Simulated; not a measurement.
Saddle point of C2H5F2 (charge -1), singlet ([C₂H₅F ([CH3][CH2][F]) + F]⁻ → [C₂H₅F ([CH3][CH2][F]) + F]⁻; bonds formed: C2–F4; bonds broken: F1–C2), PBE0-D4/def2-TZVPD structure:

F1  (-1.875, -0.447, -0.470)
C2  (-0.229, -0.440, 0.393)
C3  (0.333, 0.599, -0.524)
F4  (1.280, -0.646, 1.436)
H5  (-0.151, -1.483, 0.151)
H6  (-0.753, -0.155, 1.286)
H7  (0.297, 0.245, -1.556)
H8  (1.364, 0.818, -0.243)
H9  (-0.267, 1.509, -0.471)
(Å)

Energies are electronic, without zero-point energy. Barriers and step energies count from the start structure reached by relaxing down the imaginary mode; all methods use the PBE0-D4 structures, on which another method's saddle can fall below an end. Basis: def2-TZVPPD, with def2-QZVPPD for the basis limit; cores frozen in the correlated methods. B3LYP uses VWN-RPA correlation. Extrapolation: Hartree–Fock as exp(−7.88 √X), correlation as X^−2.97.

```
      method  barrier (kJ/mol)  step energy (kJ/mol)
       SPW92                 ?                   0.0
      PBE-D4              55.3                   0.0
     BLYP-D4              48.4                   0.0
   r2SCAN-D4              55.3                   0.0
      B97M-V              61.2                   0.0
     PBE0-D4              73.6                   0.0
    B3LYP-D4                 ?                   0.0
  r2SCAN0-D4              71.9                   0.0
    BHLYP-D4              79.1                   0.0
CAM-B3LYP-D4              71.3                   0.0
     wB97X-V              73.7                   0.0
     wB97M-V              69.0                   0.0
      B2PLYP                 ?                   0.0
    PBE-QIDH              80.3                   0.0
  RPA on PBE              63.4                   0.0
          HF              96.4                   0.0
         MP2              78.5                   0.0
        CCSD              82.1                   0.0
     CCSD(T)              73.3                   0.0
```

Fill in the withheld barriers. (To be estimated.)

By the calculation: SPW92 56.8; B3LYP-D4 64.0; B2PLYP 66.9 kJ/mol. Each is the energy of the saddle less that of the start structure, by the same method.

For comparison, the barrier by CCSD(T) at an estimated basis limit (MP2 extrapolated from triple and quadruple zeta, plus CCSD(T) − MP2 in triple zeta) is 71.7 kJ/mol.

The T1 diagnostic stays at or below 0.019.

Labels in which every atom is bracketed show which atoms are joined, not bond orders.

For scale, one of the runs: CCSD(T)/def2-TZVPPD, 239 basis functions (an equivalent command: `dft run in.yaml --threads 4`). Time: 110 s of wall clock on 4 CPU threads; the host was shared. Peak host memory: 4.9 GiB.
